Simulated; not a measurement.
Born–Oppenheimer molecular dynamics of CHLiN (4 atoms, charge 0, multiplicity 2). It starts from a relaxed structure.

Method: UKS BLYP/def2-SVP.

```
ensemble        : NVT, Langevin thermostat
time step       : 0.5 fs
steps asked     : 150
set temperature : 200 K
friction        : 0.005 /fs
seed            : 16826
```

Frames 2.5 fs apart, positions in Å, forces in eV/Å.

Velocities at 5.0 fs (Å/ps):

```
Li -4.15 -7.23 0.64
N 1.53 1.58 1.75
C 0.18 0.63 -1.17
H 3.28 2.96 -13.54
```

```xyz
4
Properties=species:S:1:pos:R:3:forces:R:3 time_fs=5.0 energy_less_start_eV=0.025 T=82
Li -2.145 0.436 -0.273 0.15 -0.02 0.04
N -0.380 0.109 0.068 1.69 -0.38 0.37
C 0.791 -0.134 0.351 -1.85 0.40 -0.37
H 1.724 -0.415 -0.198 0.01 0.00 -0.03
4
Properties=species:S:1:pos:R:3:forces:R:3 time_fs=7.5 energy_less_start_eV=0.013 T=110
Li -2.156 0.418 -0.268 0.21 -0.02 0.05
N -0.373 0.111 0.073 0.66 -0.17 0.17
C 0.786 -0.132 0.347 -0.54 0.10 -0.45
H 1.727 -0.408 -0.229 -0.33 0.10 0.23
4
Properties=species:S:1:pos:R:3:forces:R:3 time_fs=10.0 energy_less_start_eV=0.017 T=109
Li -2.163 0.400 -0.260 0.23 -0.02 0.05
N -0.364 0.111 0.078 -1.02 0.17 -0.14
C 0.778 -0.130 0.339 1.14 -0.27 -0.26
H 1.717 -0.401 -0.248 -0.35 0.11 0.34
4
Properties=species:S:1:pos:R:3:forces:R:3 time_fs=12.5 energy_less_start_eV=0.027 T=99
Li -2.169 0.382 -0.251 0.22 -0.01 0.05
N -0.359 0.110 0.082 -2.01 0.38 -0.27
C 0.775 -0.129 0.328 1.55 -0.32 0.17
H 1.690 -0.390 -0.252 0.24 -0.05 0.06
4
Properties=species:S:1:pos:R:3:forces:R:3 time_fs=15.0 energy_less_start_eV=0.027 T=96
Li -2.172 0.363 -0.243 0.20 -0.01 0.04
N -0.362 0.111 0.084 -1.54 0.27 -0.17
C 0.780 -0.130 0.317 0.65 -0.09 0.36
H 1.676 -0.381 -0.260 0.69 -0.17 -0.24
4
Properties=species:S:1:pos:R:3:forces:R:3 time_fs=17.5 energy_less_start_eV=0.008 T=128
Li -2.177 0.344 -0.235 0.19 0.00 0.05
N -0.371 0.112 0.085 -0.34 0.00 -0.02
C 0.786 -0.131 0.307 0.00 0.03 -0.05
H 1.692 -0.386 -0.291 0.15 -0.03 0.01
4
Properties=species:S:1:pos:R:3:forces:R:3 time_fs=20.0 energy_less_start_eV=0.018 T=124
Li -2.180 0.326 -0.229 0.17 0.01 0.05
N -0.382 0.114 0.085 0.92 -0.27 0.10
C 0.792 -0.131 0.296 -0.69 0.14 -0.43
H 1.711 -0.400 -0.321 -0.40 0.12 0.27
4
Properties=species:S:1:pos:R:3:forces:R:3 time_fs=22.5 energy_less_start_eV=0.030 T=105
Li -2.181 0.306 -0.222 0.12 0.02 0.05
N -0.391 0.114 0.084 1.72 -0.44 0.16
C 0.797 -0.128 0.282 -1.50 0.32 -0.38
H 1.706 -0.413 -0.332 -0.34 0.10 0.16
4
Properties=species:S:1:pos:R:3:forces:R:3 time_fs=25.0 energy_less_start_eV=0.022 T=138
Li -2.182 0.286 -0.214 0.05 0.03 0.04
N -0.392 0.114 0.085 1.49 -0.39 0.11
C 0.794 -0.124 0.266 -1.71 0.42 0.02
H 1.686 -0.413 -0.328 0.17 -0.06 -0.16
4
Properties=species:S:1:pos:R:3:forces:R:3 time_fs=27.5 energy_less_start_eV=0.011 T=193
Li -2.185 0.266 -0.201 0.00 0.04 0.03
N -0.387 0.113 0.087 0.08 -0.11 -0.06
C 0.784 -0.117 0.249 -0.47 0.19 0.27
H 1.667 -0.421 -0.334 0.39 -0.12 -0.24
4
Properties=species:S:1:pos:R:3:forces:R:3 time_fs=30.0 energy_less_start_eV=0.028 T=197
Li -2.188 0.246 -0.184 -0.06 0.05 0.02
N -0.382 0.111 0.088 -1.87 0.27 -0.28
C 0.770 -0.108 0.232 2.03 -0.36 0.16
H 1.674 -0.443 -0.342 -0.10 0.05 0.10
4
Properties=species:S:1:pos:R:3:forces:R:3 time_fs=32.5 energy_less_start_eV=0.047 T=141
Li -2.192 0.226 -0.165 -0.11 0.05 0.01
N -0.383 0.110 0.088 -2.38 0.34 -0.34
C 0.766 -0.100 0.216 2.89 -0.55 0.09
H 1.684 -0.460 -0.346 -0.40 0.16 0.24
```

Of the whole run (75 fs, mean temperature of the second half 89 K): The mean temperature of the second half is 56 % below the set value. A run of 0.075 ps of so small a system gives no equilibrium averages.

Time of the run: 5.5 min on 1 thread of Arm Neoverse V2, with other jobs on the host, peak memory 0.1 GiB.
